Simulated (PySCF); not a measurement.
Point-charge models of `C(C)CCS` against its computed dipole.

Coordinates (GFN2-xTB, Å) and charges (e) from the PBE0/pcSseg-1 density (PySCF):

```tsv
atom	x	y	z	Mulliken	IAO	Hirshfeld	ESP-fitted
C1	-2.072	0.578	0.449	-0.2572	-0.4159	-0.1158	-0.3264
C2	-0.923	-0.034	-0.344	-0.2848	-0.2474	-0.0639	+0.3470
C3	0.371	-0.051	0.468	-0.2364	-0.2511	-0.0734	+0.1020
C4	1.519	-0.647	-0.329	-0.3409	-0.3254	-0.0670	-0.1581
S5	3.076	-0.698	0.627	-0.1278	-0.0833	-0.0730	-0.3598
H6	-2.258	0.005	1.355	+0.1102	+0.1376	+0.0399	+0.0730
H7	-2.982	0.588	-0.145	+0.1164	+0.1420	+0.0411	+0.0708
H8	-1.836	1.601	0.733	+0.1085	+0.1363	+0.0392	+0.0581
H9	-0.767	0.540	-1.260	+0.1149	+0.1281	+0.0358	-0.0768
H10	-1.182	-1.056	-0.633	+0.1174	+0.1293	+0.0371	-0.0973
H11	0.625	0.971	0.763	+0.1157	+0.1271	+0.0340	-0.0162
H12	0.226	-0.634	1.380	+0.1293	+0.1382	+0.0340	-0.0351
H13	1.707	-0.086	-1.245	+0.1516	+0.1463	+0.0393	+0.0511
H14	1.318	-1.687	-0.587	+0.1560	+0.1554	+0.0463	+0.1562
H15	3.175	0.618	0.803	+0.1272	+0.0826	+0.0469	+0.2116
```

Problem. Form Σ q r in debye for every column and set it beside the full dipole.

Solution. The full density gives (-1.52, 0.99, -0.67) D, 1.93 D in size; dipole vectors point from the negative to the positive end.

```tsv
scheme	μx	μy	μz	size (D)	share of the full size (%)	angle to the full dipole (°)
Mulliken	-1.22	0.94	-0.07	1.55	80	18
IAO	-0.78	0.47	-0.29	0.95	49	3
Hirshfeld	-0.50	0.29	-0.22	0.62	32	3
ESP-fitted	-1.51	1.03	-0.71	1.96	101	1
```

Problem. Which set comes closest?

Solution. Length of the difference vector: ESP-fitted 0.05 D, Mulliken 0.67 D, IAO 0.98 D, Hirshfeld 1.32 D. Closest: ESP-fitted. The schemes that divide the density aren't constrained to reproduce the dipole.

Problem. What is left for the Hirshfeld atoms' own dipoles?

Solution. The shares of the density sum to the whole, so what Σ q r misses lies in dipoles about the nuclei. The atomic dipoles sum to (-1.52, 0.99, -0.67) − (-0.50, 0.29, -0.22) = (-1.02, 0.70, -0.45) D, 1.32 D in size.

Problem. With the origin at the mean of the coordinates, (0.000, 0.001, 0.136) Å, which are the largest single terms, by size, of the Mulliken dipole along the direction of the full one?

Solution. C1 -2.24, C4 +2.23, S5 +1.81, H7 +1.53, H15 -1.47 D; all 15 atoms together +1.47 D. The single terms depend on the origin, their sum doesn't.

Problem. Give the size of the full dipole in other units.

Solution. 1.93 D = 0.760 au = 0.402 e·Å = 6.45 × 10⁻³⁰ C·m.

One conformer (not necessarily the lowest) at the GFN2-xTB geometry, without solvent, vibrations or thermal averaging.

Conformer computed: `[CH3:1][CH2:2][CH2:3][CH2:4][SH:5]`: C1–C2–C3–C4 -179°, C2–C3–C4–S5 -179°, H–S5–C4–C3 -61°.

Time and hardware: the PBE0/pcSseg-1 NMR shielding run behind this (15 atoms in its input) took 14 s of wall time on one thread (processor not recorded).
